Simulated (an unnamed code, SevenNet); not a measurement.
Voigt–Reuss–Hill shear modulus (GPa) of 34 elemental solids other than molecular ones, computed with the machine-learned potential SevenNet-0 (trained on PBE and PBE+U data) and with PBE (PAW; the unnamed code). The set holds measured phases with no doubt noted on the run or the magnetic state but for the caveats below. 6 more of the class have both values but aren't in it, for one of these reasons: built or high-temperature cells, doubts on the run or the magnetic state, unlike cells, values of zero, layered or molecular crystals. Solids without a value at one level (not run, failed, or a magnetic order lost), or held back for tests, aren't counted.

Every twentieth of the way through the set, in order of the shift (worked out from unrounded values):

```
solid                 SevenNet-0   PBE  shift (%)
--------------------  ----------  ----  ---------
bcc K                       2.52  1.18        -53
fcc Pd                      45.0  41.6       -7.6
bcc Li                      5.14  5.05       -1.7
fcc Pt                      47.6  53.6      +12.6
fcc Ca                      6.97  8.54        +22
diamond-structure Si        50.6  62.3        +23
fcc Cu                      37.7  52.4        +39
hcp Co                      62.5   104        +66
fcc Ag                      15.7  27.9        +78
hcp Mg                      10.2  20.1        +97
fcc Pb                      4.65  10.9       +133
fcc Au                      7.81  21.5       +176
hcp Sc                      10.4  32.1       +209
α-phase Ga                  8.99  30.1       +235
hcp Tc                      40.8   143       +250
double-hcp La               4.37  17.0       +288
hcp Cd                      3.45  13.6       +295
hcp Os                      55.1   263       +377
hcp Lu                      6.46  31.9       +393
hcp Y                       4.80  26.5       +451
hcp Hf                      6.89  56.2       +715
```

The shift from SevenNet-0 to PBE has a median of +139 %, and eight in ten lie between +1.4 % and +390 %; PBE is the larger in 30 of 34. Each level is at its own cell, so the shift holds the change of volume too.

The unnamed code's runs of these crystals have no spin polarisation, but for bcc Fe, hcp Co, fcc Ni.

Density-functional runs with spin start from parallel moments for bcc Fe, parallel moments for hcp Co, parallel moments for fcc Ni.

Spin–orbit coupling is left out, also for the solids with elements from indium on (fcc Pt, hcp Os, double-hcp La, fcc Ir, hcp Re, hcp Hf, fcc Pb, hcp Lu, fcc Au); its size isn't shown.

Each level is taken at its own relaxed cell. The unnamed code's density-functional and Hartree–Fock values are scalar-relativistic unless marked +SOC, with PAW data made under PBE.
